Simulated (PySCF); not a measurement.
Species: cyclo[24]carbon `C1#CC#CC#CC#CC#CC#CC#CC#CC#CC#CC#CC#C1`, charge 0, multiplicity 1, gas phase. Level: PBE-D3(BJ)/def2-SVP // CAM-B3LYP-D3(BJ)/def2-SVP (PySCF). The geometry has D12h symmetry (within 0.05 Å) and had no frequency check at the DFT level, so a distortion to lower symmetry isn't ruled out. 1 Ha = 27.2114 eV.

```
state (all at the geometry of the parent)  total energy (Ha)
-----------------------------------------  -----------------
parent, N electrons                               -912.12334
N − 1 electrons                                   -911.85825
N + 1 electrons                                   -912.22849
```

The Kohn–Sham HOMO–LUMO gap of the parent is 1.24 eV, and the atom farthest from the centroid lies 5.0 Å from it.

**Question.** Work out the vertical ionisation energy, the vertical electron affinity and the fundamental gap. Read what the fundamental gap exceeds the Kohn–Sham gap by as a charging energy e²/C, and give C and the radius of a conducting sphere of that capacitance.

**Answer.** IE = E(N − 1) − E(N) = 0.26509 Ha = 7.21 eV. EA = E(N) − E(N + 1) = 0.10515 Ha = 2.86 eV. Both are measured against an electron at rest far away. Fundamental gap IE − EA = 4.35 eV. The basis has no diffuse functions, which puts the anion too high, so the affinity is too small and the gap too large. Charging energy U = 4.35 − 1.24 = 3.11 eV. C = e²/U = 0.1602 aF·eV / 3.11 eV = 0.052 aF. A sphere has C = 4πε₀R, so R = 14.40 eV·Å / U = 4.6 Å, against 5.0 Å to the farthest nucleus. The reading is a model: it holds as far as a semilocal functional adds the electron as a classical charge, and a dielectric around the species lowers U.
